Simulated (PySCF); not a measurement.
## Calibrating a computed adiabatic ionisation energy

These are calculated values, ωB97X-D3(BJ)/ma-def2-TZVP in PySCF (grid level 2) at geometries from PBE0-D3(BJ)/def2-SVP. The prefix ma- adds one diffuse s and one diffuse p function on all atoms but H. Zero-point energies come from unscaled PBE0-D3(BJ)/def2-SVP harmonic frequencies.

| molecule | computed / eV | measured / eV |
| --- | --- | --- |
| `[CH2]O` (CH3O•, doublet) | 7.61 | 7.56 |
| methallyl alcohol, `C=C(C)CO` (C4H8O) | 8.93 | ? |
| methyl vinyl ketone, `C=CC(C)=O` (C4H6O) | 9.51 | 9.65 |
| acetone, `CC(C)=O` (C3H6O) | 9.61 | 9.70 |
| 1,3,5-trioxane, `C1OCOCO1` (C3H6O3) | 9.74 | 10.30 |
| 1-propanol, `CCCO` (C3H8O) | 10.16 | 10.22 |

Question: Fit a straight line to the complete rows and predict the measured value of methallyl alcohol, `C=C(C)CO` (C4H8O).

Answer: measured = -0.835 + 1.107·computed (5 points, rms 0.19 eV, correlation 0.982). At 8.93 this gives 9.05 eV; the measured value is 9.24 eV, so the fit is off by 0.19. One far point carries much of this line.

Measured values: NIST Chemistry WebBook, evaluated or the median of agreeing entries.

1,3,5-trioxane: the gap is larger than usual, and may come from another state, site, conformer or species, from an onset or band maximum that doesn't mark the energy named, from the functional or basis, or from an outlying measurement.

(methallyl alcohol) Run with `OMP_NUM_THREADS=1 python redox_run.py task.json out` on 1 thread of AMD EPYC 9R14, a shared host. Structures, frequencies and single points: 9.2 min of wall time.
